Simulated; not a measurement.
# CSi (charge +1): test of scalar relativity, by script

Wanted for CSi (charge +1): a test of scalar relativity.

All numbers are computed with an electronic-structure code, driven from Python. The levels of theory stand in the script.

## (1) The structure

Bond lengths: Si1–C2 1.925 Å.

No structure file is read: the coordinates are typed or built in the script.

## (2) The script

csi.py

```python
"""Scalar relativity in CSi(+)."""

import dft as az
from ase import Atoms
import numpy as np

XC = "HF"
CHARGE = 1

atoms = Atoms(["Si", "C"], positions=[
    (0.0, 0.0, 0.0),
    (0.0, 0.0, 1.925),
])
csi = az.Crystal.molecule_from_ase(atoms)

calculation = (
    csi.calculation()
    .functional(XC)
    .charge(CHARGE)
    .spin("collinear", total=3)
    .forces()
)
# a set contracted for a scalar-relativistic Hamiltonian goes with the relativistic run
sets = {"none": "cc-pVTZ", "scalar": "cc-pVTZ-DK"}
found = {kind: calculation.basis(gaussian=basis).pseudopotentials(relativity=kind).run(threads=1, backend="cpu").report for kind, basis in sets.items()}
for kind, each in found.items():
    dipole = 4.803205 * np.linalg.norm(each["charge_distribution"]["dipole_moment_e_ang"])
    print(f"{kind:7s} E = {each['free_energy_ev']:.4f} eV  dipole {dipole:.3f} D  largest force component {np.abs(each['forces_ev_ang']).max():.4f} eV/A")
print(f"relativity lowers the total energy by {found['none']['free_energy_ev'] - found['scalar']['free_energy_ev']:.3f} eV")
```

## (3) The run

Run with:

```sh
$ python csi.py
```

The program printed:

```text
none    E = -8880.6472 eV  dipole 1.671 D  largest force component 2.6666 eV/A
scalar  E = -8897.4557 eV  dipole 1.694 D  largest force component 2.6569 eV/A
relativity lowers the total energy by 16.808 eV
```

Run time: 2 s. Hardware: 1 thread of Arm Neoverse V1, shared host; peak memory 0.2 GiB.

## (4) What each run gave

The 2 runs, in the order started:

| run | basis | relativity | energy (eV) | <S²> | SCF cycles | CPU time (s) |
| --- | --- | --- | --- | --- | --- | --- |
| 1 | cc-pVTZ | none | -8880.6472 | 3.75 | 60 | 0.73 |
| 2 | cc-pVTZ-DK | scalar | -8897.4557 | 3.75 | 60 | 0.79 |

## (5) Outcome

| quantity | value |
| --- | --- |
| relativistic lowering of the total energy | 16.808 eV |
| runs compared | 2 |

**Reading.** Both runs converged. What to keep in mind:
- The geometry is a force-field or estimated start, not a minimum of this method. The basis set changes with the Hamiltonian (a set recontracted for scalar relativity), and most of the change in the total lies in the cores.
- The species is open-shell (spin multiplicity 4).
- An ion's dipole depends on the origin; the program takes it about the centre of nuclear charge.
- The spin state was assumed, and another may lie lower. The dipole of an ion depends on the origin.
